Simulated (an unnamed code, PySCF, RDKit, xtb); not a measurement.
# Solving PNH4, step by step, part 2 of 2

Task: start from the formula PNH4, draw up candidate structures, narrow them down in stages, and characterise the one that lies lowest at 298.15 K.

xtb, the unnamed code and PySCF; isolated molecules.

## (10) c271a at CCSD(T)/def2-TZVPP

input.yaml

```yaml
crystal:
  periodic: [false, false, false]
  atoms:
    - {symbol: N, position_ang: [0.055547, -2.177932, -2.190376]}
    - {symbol: P, position_ang: [-0.213022, -1.919279, -0.664863]}
    - {symbol: H, position_ang: [-0.786983, -2.236826, -2.764330]}
    - {symbol: H, position_ang: [-0.849287, -0.720696, -0.174271]}
    - {symbol: H, position_ang: [1.014986, -1.856283, 0.030910]}
    - {symbol: H, position_ang: [-0.935844, -2.847139, 0.171033]}
basis:
  gaussian: {orbitals: def2-TZVPP}
correlation: {method: ccsd_t, frozen_orbitals: {P: 5, "N": 1, H: 0}}
```

The run is started by

```
$ dft run input.yaml --threads 1 --pin off --max-ram 2610MiB --events-out events.jsonl --progress --plain --runs-dir runs
```

Output, cut to the lines that bear on the results:

```text
Warning: RAYON_NUM_THREADS=1 ignored (pool sized by the plan → 1); use --threads N
Functional definition: HF
  name "HF"
[...]
745 factors; integrals over basis functions are off by at most 1.0e-3 eV
[...]
mean field -10816.66239480 eV, -397.5050112117 hartree, gradient 9.4e-7 eV, S^2 0.000000; 0 other end points of the search recorded, 0 dependent functions left out
6 core orbitals not correlated: weight in the atoms' cores, before any rotation towards them, 1.000 or more for the frozen orbitals, at most 0.000 for the correlated occupied ones
reference -10816.66239480 eV, -397.5050112117 hartree; 7, 7 occupied and 116, 116 virtual orbitals, 745 factors
second order -10.47445459 eV of doubles, -0.00000000 eV of singles
cycle   1  -10.77000459 eV  change   -3.0e-1 eV  update   8.2e-2
[...]
cycle  10  -11.14733657 eV  change    1.0e-5 eV  update   8.3e-6
perturbative correction -0.46278090 eV, -0.0170068843 hartree
Total energy: -10828.27251226 eV, -397.9316751589 hartree
```

Wall time 19 s (1 thread of Intel Xeon at 2.50GHz (Skylake/Cascade Lake), shared host); peak memory 0.6 GiB.

## (11) Free energies and the winner

Energies in kcal/mol from c770a; G adds the thermal terms to the CCSD(T)/def2-TZVPP energy. The columns left of the relaxed level are at the tight-binding geometries.

```
label        SMILES     spin  GFN2-xTB  HF/STO-3G  r2SCAN-D4/def2-SVP  B3LYP-D3(BJ)/def2-SVP  HF/def2-TZVPP  MP2/def2-TZVPP  CCSD(T)/def2-TZVPP     G  share at equilibrium     T1
c770a            NP  singlet       0.0        0.0                 0.0                    0.0            0.0             0.0                 0.0   0.0               100.0 %  0.011
c271a  [NH-][P@H3+]  singlet       9.9       95.3                30.2                   31.8           27.6            23.0                25.4  24.4               < 0.1 %  0.015
```

Lowest found: c770a, `NP`, a singlet of point group C1. Bond lengths: N1–P2 1.721 Å, N1–H3 1.015 Å, N1–H4 1.017 Å, P2–H5 1.444 Å, P2–H6 1.431 Å. Angles: N1–P2–H5 103.9°, N1–P2–H6 98.8°, P2–N1–H3 113.9°, P2–N1–H4 120.1°, H5–P2–H6 92.0°, H3–N1–H4 110.9°.

```xyz
6

N    -1.0810   -2.0024   -0.6228
P     0.2287   -1.3032   -1.4929
H    -1.9403   -2.0737   -1.1591
H    -0.9332   -2.8373   -0.0618
H     1.0505   -2.4350   -1.8498
H     1.0754   -0.9730   -0.3878
```

## (12) Density, orbitals and dipole (PBE0/def2-TZVPD)

input.yaml

```yaml
crystal:
  periodic: [false, false, false]
  atoms:
    - {symbol: "N", position_ang: [-1.081046, -2.002411, -0.622785]}
    - {symbol: P, position_ang: [0.228739, -1.303154, -1.492919]}
    - {symbol: H, position_ang: [-1.940250, -2.073728, -1.159137]}
    - {symbol: H, position_ang: [-0.933223, -2.837282, -0.061783]}
    - {symbol: H, position_ang: [1.050489, -2.435035, -1.849846]}
    - {symbol: H, position_ang: [1.075404, -0.972972, -0.387764]}
basis:
  gaussian:
    orbitals: def2-TZVPD
hamiltonian:
  xc: {name: PBE0}
output: {forces: true, orbitals: {seedname: orbitals}}
```

The run is started by

```
$ dft run input.yaml --threads 1 --pin off --max-ram 2610MiB --events-out events.jsonl --progress --plain --runs-dir runs
```

Output, cut to the lines that bear on the results:

```text
Warning: RAYON_NUM_THREADS=1 ignored (pool sized by the plan → 1); use --threads N
Functional definition: PBE0
  name "PBE0"
[...]
675 factors; their error is unknown
[...]
mean field -10839.45915425 eV, -398.3427766692 hartree, gradient 2.5e-5 eV, S^2 0.000000; 0 other end points of the search recorded, 0 dependent functions left out
[...]
reference -10839.45918092 eV, -398.3427776496 hartree; 13, 13 occupied and 103, 103 virtual orbitals, 675 factors
Total energy: -10839.45918092 eV, -398.3427776496 hartree
Atom 0 at    -1.081046    -2.002411    -0.622785 Å, force     0.081952    -0.132106    -0.156202 eV/Å
Atom 1 at     0.228739    -1.303154    -1.492919 Å, force    -0.042368    -0.349876     0.299709 eV/Å
Atom 2 at    -1.940250    -2.073728    -1.159137 Å, force     0.310795     0.042213     0.156390 eV/Å
Atom 3 at    -0.933223    -2.837282    -0.061783 Å, force    -0.004433     0.292695    -0.220024 eV/Å
Atom 4 at     1.050489    -2.435035    -1.849846 Å, force    -0.181506     0.190228     0.066652 eV/Å
Atom 5 at     1.075404    -0.972972    -0.387764 Å, force    -0.164440    -0.043154    -0.146525 eV/Å
Dipole moment:    -0.088091    -0.309803     0.069256 e Å
```

Wall time 3.6 s (1 thread of Intel Xeon at 2.50GHz (Skylake/Cascade Lake), shared host).

## (13) Frequencies after a tight-binding relaxation (GFN2-xTB)

start.xyz

```xyz
6
c770a
N     -1.081046    -2.002411    -0.622785
P      0.228739    -1.303154    -1.492919
H     -1.940250    -2.073728    -1.159137
H     -0.933223    -2.837282    -0.061783
H      1.050489    -2.435035    -1.849846
H      1.075404    -0.972972    -0.387764
```

The run is started by

```
$ xtb start.xyz --gfn 2 --ohess tight
```

Output, cut to the lines that bear on the results:

```text
* xtb version 6.7.1
[...]
          :  # basis functions                  18          :
[...]
          :  # electrons                        14          :
[...]
          :  Hamiltonian                  GFN2-xTB          :
[...]
          :  net charge                          0          :
          :  unpaired electrons                  0          :
[...]
   *** convergence criteria satisfied after 10 iterations ***
[...]
   *** GEOMETRY OPTIMIZATION CONVERGED AFTER 7 ITERATIONS ***
[...]
   *** convergence criteria satisfied after 3 iterations ***
[...]
         ::                     SUMMARY                     ::
         :::::::::::::::::::::::::::::::::::::::::::::::::::::
         :: total energy              -7.468034949609 Eh    ::
         :: gradient norm              0.000239396066 Eh/a0 ::
         :: HOMO-LUMO gap              5.760564739652 eV    ::
         ::.................................................::
         :: SCC energy                -7.533181963774 Eh    ::
         :: -> isotropic ES            0.010495590029 Eh    ::
         :: -> anisotropic ES          0.000359895669 Eh    ::
         :: -> anisotropic XC          0.004665450959 Eh    ::
         :: -> dispersion             -0.001924492436 Eh    ::
         :: repulsion energy           0.065147014165 Eh    ::
         :: add. restraining           0.000000000000 Eh    ::
         :: total charge               0.000000000000 e     ::
         :::::::::::::::::::::::::::::::::::::::::::::::::::::
[...]
         7        2.0000           -0.4007008             -10.9036 (HOMO)
         8                         -0.1890039              -5.1431 (LUMO)
[...]
     #   Z          covCN         q      C6AA      α(0)
     1   7 N        2.580    -0.305    27.866     7.840
     2  15 P        2.831    -0.084   164.202    23.032
     3   1 H        0.872     0.167     1.292     1.780
     4   1 H        0.866     0.168     1.285     1.775
     5   1 H        0.976     0.018     2.748     2.591
     6   1 H        0.977     0.036     2.497     2.469
[...]
          | TOTAL ENERGY               -7.468034949609 Eh   |
          | TOTAL ENTHALPY             -7.421390948574 Eh   |
          | TOTAL FREE ENERGY          -7.450190390329 Eh   |
          | GRADIENT NORM               0.000239402357 Eh/α |
[...]
```

## (14) Electronic excitations (TD-B3LYP/def2-SVPD)

An in-house driver calls PySCF's response routines at TD-B3LYP/def2-SVPD; it has no typed input.

Output:

```text
coarse grid: 5168 points
cycle   1  E = -398.3157953412  dE = -1.598e-02  |g| = 3.358e-01  |ddm| = 2.521e+00
cycle   2  E = -398.2778289275  dE =  3.797e-02  |g| = 5.280e-01  |ddm| = 1.237e+00
cycle   3  E = -398.3409136096  dE = -6.308e-02  |g| = 3.423e-02  |ddm| = 6.792e-01
cycle   4  E = -398.3412724779  dE = -3.589e-04  |g| = 7.765e-03  |ddm| = 5.167e-02
cycle   5  E = -398.3412923639  dE = -1.989e-05  |g| = 1.672e-03  |ddm| = 1.528e-02
cycle   6  E = -398.3412932358  dE = -8.720e-07  |g| = 3.516e-04  |ddm| = 3.617e-03
final grid: 44408 points
cycle   7  E = -398.3828451843  dE = -6.517e-06  |g| = 3.123e-03  |ddm| = 2.501e-02
cycle   8  E = -398.3828417138  dE =  3.470e-06  |g| = 5.040e-03  |ddm| = 8.448e-03
cycle   9  E = -398.3828473634  dE = -5.650e-06  |g| = 2.178e-04  |ddm| = 5.869e-03
cycle  10  E = -398.3828473785  dE = -1.511e-08  |g| = 5.882e-05  |ddm| = 4.247e-04
cycle  11  E = -398.3828473795  dE = -9.973e-10  |g| = 1.165e-05  |ddm| = 1.056e-04
converged SCF energy = -398.3828473795

Static polarisability (au): isotropic 37.679, principal 35.315 35.688 42.033

Singlet excitations
state   eV       nm        f      main configurations
  1   5.9099    209.8   0.01470   H->L 0.70, H-1->L 0.30
  2   6.1454    201.8   0.03790   H-1->L 0.70, H->L 0.29
  3   6.9721    177.8   0.08766   H->L+1 0.68, H->L+2 0.31
  4   7.3067    169.7   0.00475   H-1->L+2 0.39, H-1->L+1 0.33, H->L+2 0.20
  5   7.3649    168.3   0.07245   H-1->L+1 0.62, H->L+2 0.14, H-1->L+2 0.11
  6   7.4841    165.7   0.08638   H-1->L+2 0.47, H->L+2 0.30, H->L+1 0.13
  7   7.9611    155.7   0.04661   H->L+3 0.59, H-1->L+3 0.34
  8   8.0971    153.1   0.01851   H-1->L+3 0.59, H->L+3 0.34

Triplet excitations (Tamm-Dancoff, eV): 5.1542 5.6117 5.8457
```

The roots found:

```
excited state  energy (eV)  strength
            1        5.910    0.0147
            2        6.145    0.0379
            3        6.972    0.0877
            4        7.307    0.0047
            5        7.365    0.0725
            6        7.484    0.0864
            7        7.961    0.0466
            8        8.097    0.0185
```

## (15) NMR shieldings (GIAO PBE0/pcSseg-1)

An in-house driver calls PySCF's response routines at GIAO PBE0/pcSseg-1; it has no typed input.

Output:

```text
coarse grid: 5168 points
cycle   1  E = -398.2489600493  dE = -8.493e-03  |g| = 3.209e-01  |ddm| = 2.034e+00
cycle   2  E = -398.2317242334  dE =  1.724e-02  |g| = 4.277e-01  |ddm| = 5.177e-01
cycle   3  E = -398.2706574096  dE = -3.893e-02  |g| = 3.366e-02  |ddm| = 3.137e-01
cycle   4  E = -398.2709337219  dE = -2.763e-04  |g| = 6.422e-03  |ddm| = 3.715e-02
cycle   5  E = -398.2709441596  dE = -1.044e-05  |g| = 2.085e-03  |ddm| = 1.049e-02
cycle   6  E = -398.2709450395  dE = -8.799e-07  |g| = 2.073e-04  |ddm| = 2.637e-03
final grid: 44408 points
cycle   7  E = -398.2799525551  dE = -7.529e-06  |g| = 5.435e-03  |ddm| = 1.203e-02
cycle   8  E = -398.2799458757  dE =  6.679e-06  |g| = 7.875e-03  |ddm| = 8.274e-03
cycle   9  E = -398.2799586682  dE = -1.279e-05  |g| = 2.320e-04  |ddm| = 5.030e-03
cycle  10  E = -398.2799586825  dE = -1.439e-08  |g| = 7.110e-05  |ddm| = 4.011e-04
cycle  11  E = -398.2799586838  dE = -1.216e-09  |g| = 1.177e-05  |ddm| = 8.811e-05
cycle  12  E = -398.2799586838  dE = -4.388e-11  |g| = 1.742e-06  |ddm| = 1.710e-05
converged SCF energy = -398.2799586838

GIAO shielding tensors (ppm)
atom      isotropic    diamagn.    paramagn.     s11        s22        s33       span
  0 N      269.834     316.536     -46.702    232.302    261.225    315.976     83.674
  1 P      399.356     963.781    -564.425    308.070    323.611    566.388    258.318
  2 H       31.327      29.914       1.413     23.587     27.872     42.522     18.935
  3 H       30.785      29.961       0.824     21.362     28.285     42.710     21.348
  4 H       26.007      27.573      -1.566     21.095     24.693     32.233     11.138
  5 H       26.121      29.362      -3.241     21.836     24.875     31.651      9.816
```

Isotropic shieldings, averaged over atoms that the bond graph makes equivalent (absolute, not shifts):

```
 atoms  shielding (ppm)
    N1            269.8
    P2            399.4
H3, H4            31.06
H5, H6            26.06
```

## (16) The cation at the same geometry (PBE0/def2-TZVPD)

input.yaml, as its differences from that of step 12:

```diff
@@ -12,4 +12,7 @@
     orbitals: def2-TZVPD
+total_charge: 1
+magnetization:
+  spin_polarized: true
+  initial_magnetization: 1
 hamiltonian:
   xc: {name: PBE0}
-output: {forces: true, orbitals: {seedname: orbitals}}
```

The run is started by

```
$ dft run input.yaml --threads 1 --pin off --max-ram 2610MiB --events-out events.jsonl --progress --plain --runs-dir runs
```

Output:

```text
Warning: RAYON_NUM_THREADS=1 ignored (pool sized by the plan → 1); use --threads N
[... 2 set-up lines as earlier in the session ...]
  parameter a = 0.25
  parameter kappa = 0.804
  parameter beta = 0.06672455060314922
  exchange = (1 - a)*pbe_x(kappa = kappa, mu = beta*pi^2/3) + a*exact_x
  correlation = pbe_c(beta = beta)
675 factors; their error is unknown
mean field evaluation 1: about -10815.9996 eV, gradient 6.0e1 eV
mean field evaluation 2: about -10767.5412 eV, gradient 9.7e1 eV
mean field evaluation 4: about -10829.5209 eV, gradient 5.9e0 eV
mean field evaluation 8: about -10829.6795 eV, gradient 2.4e-1 eV
mean field evaluation 16: about -10829.7164 eV, gradient 9.2e-3 eV
mean field -10829.71641530 eV, -397.9847376168 hartree, gradient 3.5e-6 eV, S^2 0.756385; 2 other end points of the search recorded, 0 dependent functions left out
reference -10829.71643932 eV, -397.9847384996 hartree; 13, 12 occupied and 103, 104 virtual orbitals, 675 factors
Total energy: -10829.71643932 eV, -397.9847384996 hartree
```

It took 14 s on 1 thread of Intel Xeon at 2.50GHz (Skylake/Cascade Lake), shared host.

Difference from the parent: 9.74 eV.

## (17) The anion at the same geometry (PBE0/def2-TZVPD)

input.yaml

```yaml
basis:
  gaussian: {orbitals: def2-TZVPD}
crystal:
  periodic: [false, false, false]
  atoms:
    - {symbol: N, position_ang: [-1.081046, -2.002411, -0.622785]}
    - {symbol: P, position_ang: [0.228739, -1.303154, -1.492919]}
    - {symbol: H, position_ang: [-1.940250, -2.073728, -1.159137]}
    - {symbol: H, position_ang: [-0.933223, -2.837282, -0.061783]}
    - {symbol: H, position_ang: [1.050489, -2.435035, -1.849846]}
    - {symbol: H, position_ang: [1.075404, -0.972972, -0.387764]}
total_charge: -1
magnetization: {spin_polarized: true, initial_magnetization: 1}
hamiltonian: {xc: {name: PBE0}}
scf: {lower_state_search: "off"}
```

The run is started by

```
$ dft run input.yaml --threads 1 --pin off --max-ram 2610MiB --events-out events.jsonl --progress --plain --runs-dir runs
```

Output, cut to the lines that bear on the results:

```text
Warning: RAYON_NUM_THREADS=1 ignored (pool sized by the plan → 1); use --threads N
[... 2 set-up lines as earlier in the session ...]
[...]
675 factors; their error is unknown
[...]
mean field -10838.28490262 eV, -398.2996237179 hartree, gradient 4.0e-6 eV, S^2 0.751256; 0 other end points of the search recorded, 0 dependent functions left out
reference -10838.28493336 eV, -398.2996248475 hartree; 14, 13 occupied and 102, 103 virtual orbitals, 675 factors
Total energy: -10838.28493336 eV, -398.2996248475 hartree
Checks for a lower state left out: stability, starts, cluster_reference, orbital_swaps, neighbouring_geometries, increment
```

Wall time 4.2 s (1 thread of Intel Xeon at 2.50GHz (Skylake/Cascade Lake), shared host).

Parent less the species with the added electron: -1.17 eV. The extra electron isn't bound at this geometry, so the number measures the basis, not the molecule.

## (18) The triplet at the same geometry (PBE0/def2-TZVPD)

input.yaml

```yaml
basis:
  gaussian:
    orbitals: def2-TZVPD
crystal:
  periodic: [false, false, false]
  atoms:
    - symbol: N
      position_ang: [-1.081046, -2.002411, -0.622785]
    - symbol: P
      position_ang: [0.228739, -1.303154, -1.492919]
    - symbol: H
      position_ang: [-1.940250, -2.073728, -1.159137]
    - symbol: H
      position_ang: [-0.933223, -2.837282, -0.061783]
    - symbol: H
      position_ang: [1.050489, -2.435035, -1.849846]
    - symbol: H
      position_ang: [1.075404, -0.972972, -0.387764]
magnetization:
  spin_polarized: true
  initial_magnetization: 2
hamiltonian:
  xc: {name: PBE0}
```

The run is started by

```
$ dft run input.yaml --threads 1 --pin off --max-ram 2610MiB --events-out events.jsonl --progress --plain --runs-dir runs
```

Output, cut to the lines that bear on the results:

```text
Warning: RAYON_NUM_THREADS=1 ignored (pool sized by the plan → 1); use --threads N
[... 7 set-up lines as earlier in the session ...]
675 factors; their error is unknown
mean field evaluation 1: about -10827.8883 eV, gradient 4.1e1 eV
mean field evaluation 2: about -10802.3204 eV, gradient 7.6e1 eV
mean field evaluation 4: about -10834.3306 eV, gradient 5.4e0 eV
mean field evaluation 8: about -10834.4933 eV, gradient 1.4e-1 eV
mean field evaluation 16: about -10834.5217 eV, gradient 2.8e-3 eV
mean field evaluation 32: about -10834.5090 eV, gradient 9.1e-1 eV
mean field -10834.52170029 eV, -398.1613285831 hartree, gradient 1.7e-5 eV, S^2 2.004314; 4 other end points of the search recorded, 0 dependent functions left out
reference -10834.52173324 eV, -398.1613297938 hartree; 14, 12 occupied and 102, 104 virtual orbitals, 675 factors
Total energy: -10834.52173324 eV, -398.1613297938 hartree
```

It took 13 s on 1 thread of Intel Xeon at 2.50GHz (Skylake/Cascade Lake), shared host.

It lies 4.94 eV above the singlet.

## (19) Stability of the closed-shell solution (PBE0/def2-SVP)

mol.xyz

```xyz
6

N     -1.081046    -2.002411    -0.622785
P      0.228739    -1.303154    -1.492919
H     -1.940250    -2.073728    -1.159137
H     -0.933223    -2.837282    -0.061783
H      1.050489    -2.435035    -1.849846
H      1.075404    -0.972972    -0.387764
```

input.py

```python
from pyscf import gto, dft

mol = gto.M(
    atom='mol.xyz',
    basis='def2-svp',
    max_memory=1860,
    verbose=3,
)

mf = dft.RKS(mol)
mf.xc = 'pbe0'
mf = mf.density_fit(auxbasis='def2-universal-jkfit')
mf.grids.level = 3
mf.max_cycle = 100
mf.kernel()
if not mf.converged:
    mf = mf.newton().run(mf.mo_coeff, mf.mo_occ)

e_tot = mf.e_tot
print(f'total energy: {e_tot:.8f} hartree')
mo_i, mo_e, stable_i, stable_e = mf.stability(internal=True, external=True, return_status=True)
print('stable: internal', stable_i, 'external', stable_e)
```

The run is started by

```
$ OMP_NUM_THREADS=1 python input.py
```

Output:

```text
converged SCF energy = -398.150588125947
total energy: -398.15058813 hartree
<class 'pyscf.df.df_jk.DFRKS'> wavefunction is stable in the internal stability analysis
<class 'pyscf.df.df_jk.DFRKS'> wavefunction is stable in the real -> complex stability analysis
<class 'pyscf.df.df_jk.DFRKS'> wavefunction is stable in the RHF/RKS -> UHF/UKS stability analysis
stable: internal True external True
```

## (20) Outcome

This closing draws on all 2 parts.

| quantity | value |
| --- | --- |
| lowest structure found | NP, singlet, C1 |
| next finalist | [NH-][P@H3+], singlet, 24.4 kcal/mol higher in G |
| share at equilibrium, among the finalists | 100.0 % |
| funnel | 8 starts, 4 minima at GFN2-xTB, 6 screening runs, 3 relaxed, 2 ranked |
| harmonic wavenumbers, lowest and highest (B3LYP-D3(BJ)/def2-SVP) | 343 and 3646 cm⁻¹ |
| rotational constants, same geometry | 3.091, 0.4464, 0.4372 cm⁻¹ |
| dipole moment (PBE0/def2-TZVPD) | 1.58 D |
| HOMO energy (PBE0/def2-TZVPD) | -7.31 eV |
| LUMO energy (PBE0/def2-TZVPD) | -0.19 eV |
| HOMO–LUMO gap (PBE0/def2-TZVPD) | 7.11 eV |
| lowest excitation (TD-B3LYP/def2-SVPD) | 5.91 eV (f = 0.015) |
| strongest of the states computed, same level | 6.97 eV (f = 0.088) |
| lowest triplet excitation, same level, Tamm-Dancoff | 5.15 eV |
| vertical ionisation energy | 9.74 eV |
| vertical electron affinity | -1.17 eV (unbound: the value depends on the basis) |
| vertical triplet less singlet | +4.94 eV |

The lowest structure found is `NP`. The margin of 24.4 kcal/mol over the next finalist is beyond the usual error of the last level; it says nothing of structures that weren't ranked. GFN2-xTB, HF/STO-3G, r2SCAN-D4/def2-SVP, B3LYP-D3(BJ)/def2-SVP, HF/def2-TZVPP and MP2/def2-TZVPP already put its bonding pattern lowest among the structures in one piece. The search is not exhaustive (a finite list of starts, one conformer a finalist), so a lower isomer can't be ruled out. Patterns outside the rules of the enumeration were met only by chance.
